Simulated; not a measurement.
# How the bulk modulus B0 of B20 (FeSi-type) RuSi moves with the method

No measured value is used here.

```csv
level (code),value (GPa),cell (Å³/atom)
LDA,[?],12.68
BLYP,[?],14.13
PBE,207,13.28
PBEsol,230,12.89
revPBE,[?],13.41
PBE-D3(BJ),230,12.85
PBE-D4,228,12.91
PBEsol-D3(BJ),252,12.54
rVV10,194,13.51
r²SCAN,[?],13.02
r²SCAN-D4,229,12.91
r²SCAN+rVV10,229,12.93
```

Problem. What belongs in the gaps?

Solution. 
- LDA, value (GPa): 237
- BLYP, value (GPa): 154
- revPBE, value (GPa): 200
- r²SCAN, value (GPa): 222

Each level is taken at its own relaxed cell. Cutoffs differ between the levels. The program's density-functional and Hartree–Fock values are scalar-relativistic unless marked +SOC, with PAW data made under PBE.
